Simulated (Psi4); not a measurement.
# Nuclear repulsion and electron count by hand

System: CHO (SMILES [CH-]=O), charge -1, singlet, at the geometry of the source list (a gas-phase anion, which may not be bound at this level). Level: R2SCAN/6-311G** in Psi4 1.11. Sums are taken with unrounded values, so a last digit can differ.

Coordinates (Å):

```
atom        x         y         z
----  -------  --------  --------
O1    0.00000   0.31146   1.00926
C2    0.00000   0.31146  -0.21085
H3    0.00000  -0.62293  -0.79841
```

### Question
Work out the nuclear repulsion energy and the numbers of alpha and beta electrons.

### Answer
In atomic units each pair adds Z_i Z_j / r_ij, with r in bohr (1 bohr = 0.529177 Å).
| pair | r (Å) | r (bohr) | Z_i Z_j | term (Eh) |
|---|---|---|---|---|
| O1-C2 | 1.2201 | 2.3057 | 48 | 20.8181 |
| O1-H3 | 2.0349 | 3.8454 | 8 | 2.0804 |
| C2-H3 | 1.1038 | 2.0858 | 6 | 2.8766 |
The sum is 25.7751 Eh; Psi4 gives 25.7751 Eh. The atomic numbers add up to 15, so at charge -1 there are 16 electrons; multiplicity 1 means 0 unpaired, so 8 alpha and 8 beta.
